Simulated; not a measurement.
Input file:

```yaml
crystal:
  periodic: [false, false, false]
  atoms:
    - {symbol: N, position_ang: [0.000000, 0.000000, 0.000000]}
    - {symbol: P, position_ang: [0.000000, 0.000000, 1.479400]}
basis:
  gaussian: {orbitals: cc-pVDZ}
magnetization: {spin_polarized: false, initial_magnetization: 2}
correlation: {active_space: {window: {electrons: 4, orbitals: 4}, states: [{multiplicity: 3, weights: [-1, 1]}]}}
```

```sh
$ dft run in.yaml --threads 1 --pin off --events-out ev --progress --plain --max-ram 2393MiB
```

(1) One thing in this input was set wrong on purpose, beside settings that are merely unusual. What is the gravest fault, and what does the program do?

## Answers

(1) Impossible set of states or weights. How the run ends: refused.
```
Error: set 0 asks for 2 states and needs as many positive weights; it has [-1.0, 1.0]
```

The run behind this (2 atoms in its input) lasted 0.03 s of wall time on one thread of Arm Neoverse V1. The host was shared, and the program was a development build.
